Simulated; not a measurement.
CsCl (CsCl type, Pm-3m), plane-wave PAW PBE, all energies at zero smearing, with the estimated change up to a 700 eV cutoff added, with one set of potentials and settings (totals compare only within such a set). Cell of 2 atoms (1 Cs, 1 Cl): -6754.134 eV.

```tsv
element	reference phase	E (eV/atom)
Cs	P6_3/mmc, 2 atoms in the cell	-5670.7673
Cl	Cmce, 4 atoms in the cell	-1079.4982
```

Formation energy per atom, worked out: (-6754.134 − 1×(-5670.7673) − 1×(-1079.4982))/2 = -1.934 eV/atom (-187 kJ per mol of atoms), at 0 K, without zero-point energy or fitted corrections.

Measured, for comparison: ΔH_f (eV/atom) -2.29 [room temperature; 298 K; as given in McBride, Gordon, Reno, NASA TM-4513 (1993)] against -1.93. The calculation is for a static lattice.

The PBE relaxation kept the symmetry of its start. The references are the lowest solids computed at this level, not always the standard phases (solids in place of the gases). Spin–orbit coupling is left out wherever it is not named.

Potentials: the later of the program's two PAW sets.
